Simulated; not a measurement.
Lattice constants (Å) in related cells

A. TiB2 (P6/mmm)
B. ZrB2 (P6/mmm)
C. HfB2 (P6/mmm)

Computed with an electronic-structure code (plane waves, PAW), the program's default PAW set. Each column's cells are at rest at that level. The structures are the rest points that the relaxations reached, not proven lowest. Distinct lengths of the conventional cell; for sheets those of the run's cell.

```csv
cell,PBE,r2SCAN (own geometry)
A,"3.032, 3.225","3.025, 3.223"
B,"3.171, 3.543","3.167, 3.552"
C,"3.145, 3.487","3.136, 3.480"
```

With PBE the first length is lowest for A and highest for B. With r2SCAN (own geometry) the first length is lowest for A and highest for B.

The program is an electronic-structure code.
